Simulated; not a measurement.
Program: an electronic-structure code.

Input file:

```yaml
crystal:
  periodic: [false, false, false]
  atoms:
    - { symbol: C, position_ang: [-0.3163, 0.827303, -0.180642] }
    - { symbol: C, position_ang: [-0.062568, -0.626941, 0.133402] }
    - { symbol: S, position_ang: [1.245824, -1.050164, 1.325634] }
    - { symbol: S, position_ang: [1.269859, -1.494646, -0.752121] }
    - { symbol: H, position_ang: [0.638266, 1.376949, -0.287143] }
    - { symbol: H, position_ang: [-0.893985, 0.922836, -1.123705] }
    - { symbol: H, position_ang: [-0.914326, 1.297505, 0.627746] }
    - { symbol: H, position_ang: [-0.96678, -1.252851, 0.256828] }
basis:
  gaussian: { orbitals: def2-SVP }
hamiltonian:
  xc: pbe
md:
  timestep: 0.5
  n_steps: 25
  ensemble: nvt_langevin
  temperature: 300.0
  initial_velocities: maxwell_boltzmann
  seed: 334796
  masses: [{ species: H, mass: 2.014 }]
  temperature_schedule: [{ n_steps: 500, end_temperature: 100.0 }]
scf:
  lower_state_search: "off"
```

Command:

```bash
$ dft run input.yaml --threads 1 --pin off --max-ram 2048MiB --backend cpu --events-out ev --progress --plain --runs-dir out
```

Task: What does the program answer?

Result: The input was rejected before any iteration.

```
Error: invalid value for `md.temperature_schedule`: takes 500 steps (the sum of its n_steps), more than the run's md.n_steps: 25 — raise that, or shorten the schedule
```

Timing: the PBE/def2-SVP dynamics run behind this (8 atoms in its input) lasted 0.03 s of wall time on one thread of Intel Xeon Platinum 8375C (Ice Lake). The host was shared with other jobs. The program was a development build.
